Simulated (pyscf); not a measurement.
S=Ge: [singlet] + H₂S → HS–Ge:–SH [singlet], an addition across a multiple bond or ene-type step (singlet surface; H–S broken, Ge–S, H–S formed). Optimised with ωB97X-D3(BJ)/def2-SVP in PySCF. MP2 and CC: frozen core, UHF for open shells. ΔMP2 is the change of the MP2 total energy from the triple- to the quadruple-zeta basis. Energies in kcal/mol from the separated reactants.

Small-basis levels: PySCF, no dispersion term, spherical d functions. 

Question: In single points BP86/6-31G*+LANL2DZ puts the saddle at 9.5 kcal/mol and the reaction energy at -15.2 kcal/mol. Should these be trusted to within a few kcal/mol? Compare with CCSD(T)/def2-TZVPP + ΔMP2(QZVPP).

Answer: CCSD(T)/def2-TZVPP + ΔMP2(QZVPP) gives ΔE‡ = 12.7 kcal/mol and ΔE = -16.5 kcal/mol. BP86/6-31G*+LANL2DZ lies 3.2 kcal/mol under it in the barrier and 1.3 kcal/mol over it in the reaction energy, so the two levels differ by about 3 kcal/mol at most. The reference may itself be off by a few kcal/mol, because its basis describes the correlated Ge 3d shell poorly, so this comparison can't settle whether the BP86 values hold that closely. CCSD(T)/def2-TZVPP + ΔMP2(QZVPP) has limits of its own. On the reactant side the descent ends in a complex, 5.7 kcal/mol under the separated species and 12.9 kcal/mol under the saddle at ωB97X-D3(BJ)/def2-TZVP. At ωB97X-D3(BJ) the barrier from the zero used here is 7.2 kcal/mol. This is the saddle that the search found; another between the same sides may lie lower. The CCSD(T) − MP2 part came from the unnamed code, without density fitting, on the same reference. The frozen core leaves the outer d or s,p core shells of the metals and heavy elements correlated in the MP2 and CC values, and def2-TZVPP describes them poorly, which can shift differences by a few kcal/mol. In the def2 sets elements up to Kr have no core potential.
